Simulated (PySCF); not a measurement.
Structure problem from calculated spectra and properties.

Formula: C7H8.

| Item | Value |
| --- | --- |
| Couplings | largest of the computed one-bond spin–spin couplings (means over like bonds): 13C–1H +166.9, 13C–1H +165.5 (×2), 13C–1H +163.3 (×2), 13C–1H +132.8 (×3), 13C–13C +62.7 (×2), 13C–13C +62.1 (×2), 13C–13C +62.0 (×2), 13C–13C +47.7 Hz [B3LYP/pcJ-1, spin–dipole term left out] |
| Rotational structure | rotational constants A, B, C: 5.537, 2.521, 1.751 GHz [PBE0-D3(BJ)/def2-SVP] |
| 13C NMR | chemical shifts (computed TMS as zero) by class: 150.0 (1 C), 138.8 (2 C), 138.0 (2 C), 134.7 (1 C), 24.1 (1 C) ppm [GIAO B3LYP/pcSseg-2] |
| UV, first state | lowest singlet excitation: 5.40 eV (229 nm, f = 0.002) [TDDFT wB97X-D/def2-SVPD] |
| UV, strongest line | among the 10 lowest singlet transitions: S4 at 7.04 eV (176 nm, f = 0.740) [TDDFT wB97X-D/def2-SVPD] |
| Dipole | 0.40 D [wB97X-D/def2-SVPD] |

Gas-phase values; electronic properties from PySCF, density fitting. Levels stand in brackets. Isolated species at its PBE0-D3(BJ)/def2-SVP geometry, gas phase. Each NMR value is the plain mean over a class of atoms that symmetry, rotation or inversion makes alike.

Question: Propose a structure and show how it fits.

Answer: Numbering: `[CH3:1][c:2]1[cH:3][cH:4][cH:5][cH:6][cH:7]1`. Its formula, C7H8, gives 4 degrees of unsaturation: 1 ring and 3 π bonds in the structure found (Kekulé form). 7 carbons fall into 5 classes; from least to most shielded: substituted aromatic carbon [C2] (150.0 ppm), aromatic CH carbon [C3/C7] (138.8 ppm, 2 C), aromatic CH carbon [C4/C6] (138.0 ppm, 2 C), aromatic CH carbon [C5] (134.7 ppm), benzylic-type carbon [C1] (24.1 ppm). The couplings run between: +166.9 Hz, aromatic CH carbon [C5] and its hydrogen; +165.5 Hz, aromatic CH carbon [C4] and its hydrogen (with 1 like pair); +163.3 Hz, aromatic CH carbon [C3] and its hydrogen (with 1 like pair); +132.8 Hz, benzylic-type carbon [C1] and its hydrogen (with 2 like pairs); +62.7 Hz, aromatic CH carbon [C3] and aromatic CH carbon [C4] (with 1 like pair); +62.1 Hz, substituted aromatic carbon [C2] and aromatic CH carbon [C3] (with 1 like pair); +62.0 Hz, aromatic CH carbon [C4] and aromatic CH carbon [C5] (with 1 like pair); +47.7 Hz, benzylic-type carbon [C1] and substituted aromatic carbon [C2]. By its constants the optimised geometry is an asymmetric top. Structure: `Cc1ccccc1`. Computed isomers that give other values at the same levels: `C1=C[C@H]2C=C[C@@H]1C2` (rotational constant A: 4.312 GHz; this holds for the one conformer computed); `C1[C@H]2[C@@H]3[C@H]2[C@@H]2[C@H]1[C@H]32` (13C chemical shifts (computed TMS as zero) by class: 36.9 (1 C), 26.5 (2 C), 17.1 (4 C) ppm); `C=CC#CC(=C)C` (rotational constant A: 7.826 GHz; this holds for the one conformer computed). The assignments are read from this structure; whether some other isomer fits the data as well wasn't checked.

Wall-clock times with 15 atoms in the input: PBE0-D3(BJ)/def2-SVP geometry optimisation (3 runs), 22 to 97 s each; B3LYP/pcJ-1 indirect spin-spin coupling, 49 s; B3LYP/pcSseg-2 NMR shielding (2 runs), 52 to 64 s each; TDDFT wB97X-D/def2-SVPD, 96 s. They ran on one thread (processor not recorded). The times give a sense of scale, and aren't a controlled comparison.
